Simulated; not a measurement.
A nudged elastic band was laid between two geometries of H$_{5}$OSSi (8 atoms, charge 1, multiplicity 1).

These are results of RKS PBE-D4/def2-SVPD, not measurements.

```json
{
  "movable images": "5",
  "climbing image": "yes",
  "spring": "5.0 eV/Å²",
  "optimiser": "quadratic models (default)",
  "start path": "IDPP",
  "force threshold": "0.05 eV/Å",
  "iteration limit": "60",
  "end points": "relaxed"
}
```

Image 0:

```xyz
8
Properties=species:S:1:pos:R:3
Si -0.784 1.048 -0.523
O 0.169 0.000 0.613
S 0.868 -1.380 0.168
H -1.871 0.166 -1.041
H 0.192 1.468 -1.570
H -1.202 2.102 0.438
H 2.136 -1.204 0.696
H 0.492 -2.200 1.220
```

Image 6:

```xyz
8
Properties=species:S:1:pos:R:3
Si -0.683 0.948 -0.345
O 0.191 0.162 1.025
S 1.020 -1.205 0.975
H -1.657 -0.097 -0.787
H 0.392 1.201 -1.353
H -1.252 2.141 0.332
H 1.818 -1.068 -0.155
H 0.172 -2.082 0.308
```

(1) Which bonds break or form, and what moves?

(2) Give the energies along the band, and the barrier.

(3) What is the geometry of the highest image?

(4) What are the harmonic wavenumbers there?

## Answers

(1) No bond is made or broken. The height of S3 over the plane of its neighbours goes from 0.72 to -0.68 Å.

(2) The forces met the threshold. The highest image is number 3 of 0 to 6, 1.58 eV above the ends, which have the same energy within 2 meV. A vibrational analysis at the climbing image gives one clearly imaginary mode, 1103i cm⁻¹: a first-order saddle point. Limits of this set-up: the dipole of an ion depends on the origin.

```csv
image,path coordinate (Å),energy (eV),height of S3 over the plane of its neighbours (Å)
0,0.00,0.00,0.72
1,0.39,0.06,0.68
2,0.77,0.61,0.44
3,1.16,1.58,0.02
4,1.55,0.55,-0.41
5,1.93,0.03,-0.66
6,2.32,0.00,-0.68
```

(3) 
```xyz
8
Properties=species:S:1:pos:R:3
Si -0.762 1.011 -0.495
O 0.126 0.204 0.889
S 0.905 -1.171 0.653
H -1.756 -0.009 -0.939
H 0.303 1.292 -1.502
H -1.302 2.186 0.240
H 2.219 -1.157 0.297
H 0.266 -2.356 0.856
```

(4) 1103i, 108, 192, 220, 528, 644, 646, 702, 861, 883, 899, 922, 1087, 2209, 2248, 2270, 2564, 2642 cm⁻¹.

Time of the run: 58 s on 2 threads of Arm Neoverse V1, on a shared host, peak memory 0.14 GiB.
